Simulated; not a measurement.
Species: sum formula H8Si3O2 (charge 0, singlet). SMILES: [SiH3]O[SiH2]O[SiH3]
Coordinates optimised at B3LYP-D3(BJ)/def2-TZVP:
```
O
Si 1 1.6309
O 2 1.6308 1 110.77
Si 3 1.6404 2 147.03 1 -54.29
Si 1 1.6404 2 147.12 3 -55.44
H 2 1.4752 3 109.76 4 64.01
H 2 1.4752 6 111.98 1 120.51
H 4 1.4778 3 108.29 2 -165.21
H 5 1.4778 1 108.29 2 -164.70
H 4 1.4804 8 109.69 3 119.78
H 5 1.4804 9 109.69 1 119.78
H 4 1.4817 8 109.68 10 119.91
H 5 1.4817 9 109.67 11 119.92
```
Charge 0, spin multiplicity 1.


Property: enthalpy of formation at 298 K (from the atomisation energy, B3LYP-D3(BJ)/def2-TZVP harmonic zero-point and thermal terms from the program, and the atoms' enthalpies of formation in the G2/97 table, which holds older values for B and Si; no spin-orbit terms, and no core term in the frozen-core levels), in kcal/mol. Valence correlation only, unless marked. Open shells are spin-unrestricted. No spin-orbit coupling. No relativistic terms. The coupled-cluster limit lacks core correlation, which all-electron functionals hold. Basis-set limits of correlation are two-point, X^-3; Hartree-Fock from the larger set.

```tsv
level	program	enthalpy of formation at 298 K (kcal/mol)	minus last row
SVWN5/def2-TZVPD	unnamed code	-293.3	-104.4
PBE-D3(BJ)/def2-TZVPD	unnamed code + dftd3	-164.3	24.6
BLYP-D4/def2-TZVPD	unnamed code + dftd4	-168.4	20.5
PBE0-D4/def2-TZVPD	unnamed code + dftd4	-158.0	30.9
HSE06/def2-TZVPD	unnamed code	-152.6	36.3
wB97X/def2-TZVPD	unnamed code	-179.7	9.2
RPA@PBE/cc-pV(Q+d)Z	unnamed code	-133.8	55.1
SCS-MP2/cc-pV(D+d)Z	unnamed code	-95.2	93.7
CCSD(T) with core electrons (1s frozen past Ne)/cc-pwCVTZ	unnamed code	-159.7	29.2
CCSD(T)/CBS(cc-pV(T+d)Z,cc-pV(Q+d)Z)	unnamed code	-188.9	0.0
```
